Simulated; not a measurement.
# Structure relaxation of ScGa2

Theory: DFT PBE, scalar-relativistic, plane waves, PAW. Cutoff 420 eV, Γ-centred k mesh, Gaussian smearing, no spin polarisation in the final step.

This is the end of a relaxation of cell and atoms.

```yaml
crystal:
  lattice:
    - [-1.90860, 1.90860, 4.10009]
    - [1.90860, -1.90860, 4.10009]
    - [1.90860, 1.90860, -4.10009]
  atoms:
    - { symbol: Sc, position: [0.00000, 0.00000, 0.00000] }
    - { symbol: Ga, position: [0.66203, 0.66203, 0.00000] }
    - { symbol: Ga, position: [0.33797, 0.33797, 0.00000] }
```

Formation energies are uncorrected and refer to the elements' standard structures at the same level.

**Question.** What space group does it have?

**Answer.** I4/mmm (No. 139). Conventional cell: a = 3.817 Å, c = 8.200 Å. Sc is coordinated by 2 Ga at 2.77 Å and 8 Ga at 3.01 Å; Ga has 1 Ga at 2.66 Å, 1 Sc at 2.77 Å, 4 Sc at 3.01 Å and 4 Ga at 3.06 Å.

**Question.** What is its formation energy per atom?

**Answer.** -0.21 eV/atom.

**Question.** Is it a metal?

**Answer.** Yes, bands cross the Fermi level on the 18×18×18 mesh.

The final run used a 18×18×18 mesh on its 3-atom cell and 0.10 eV smearing. The k mesh leaves about 4 meV/atom of noise in metals. The cell came from a trial start, so ScGa2 may not exist in this structure.

Cost: 3 runs of about 3.9 core-minutes in all, on Arm Neoverse V2 (shared hosts).